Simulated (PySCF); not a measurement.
PySCF input:

```python
from pyscf import gto, scf, mp, cc as ccmod

mol = gto.M(
    atom='''
    Si   -0.00000000   -0.00000000   -0.55023231
    O     0.00000000    0.00000000    0.96290654
    ''',
    basis='cc-pvdz',
    charge=0,
    spin=0,
    verbose=4,
)

mf = scf.RHF(mol)
mf.conv_tol = 1e-10
mf.max_cycle = 100
mf.kernel()
mp2 = mp.MP2(mf, frozen=6).run()
cc = ccmod.CCSD(mf, frozen=6)
cc.max_cycle = 100
cc.kernel()
et = cc.ccsd_t()
print(f'E(CCSD(T)) = {cc.e_tot + et:.9f}')
```

What final total energy does it print?

-364.08051 Eh (CCSD(T)/cc-pVDZ).
